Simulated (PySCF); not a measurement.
Input for PySCF:
```python
from pyscf import gto, scf, mp

mol = gto.Mole()
mol.atom = '''
    C     0.011373    0.000430    0.891075
    C     0.062646   -0.660086   -0.417299
    C     0.042471    0.661450   -0.417679
    H    -0.793042   -0.011643    1.608887
    H     0.070983   -1.567004   -0.972284
    H     0.023123    1.567880   -0.973188
'''
mol.basis = '6-31g'
mol.charge = 0
mol.spin = 5
mol.verbose = 4
mol.build()

mf = scf.UHF(mol)
mf.kernel()

pt = mp.MP2(mf)
pt.kernel()
print('E(MP2) = %.10f' % pt.e_tot)
mf.analyze()
```

Q: What is the computed MP2 correlation energy (PySCF with MP2/6-31G)?

A: -0.1764 Eh

Q: What is the computed SCF-reference <S^2> (MP2/6-31G)?

A: 8.779

Q: Predict the SCF-reference dipole moment from MP2/6-31G.

A: 0.70 D

Q: What is the computed total energy (MP2/6-31G)?

A: -3124.4452 eV

Q: Estimate the SCF-reference HOMO energy that MP2/6-31G returns for this input.

A: -2.00 eV

Q: Estimate the number of basis functions that MP2/6-31G returns for this input.

A: 33

These values belong to the sextet set by `mol.spin = 5`, a highly excited spin state of the cyclopropenyl radical C3H3, whose ground state is a doublet. The SCF solution isn't shown to be the lowest sextet either.
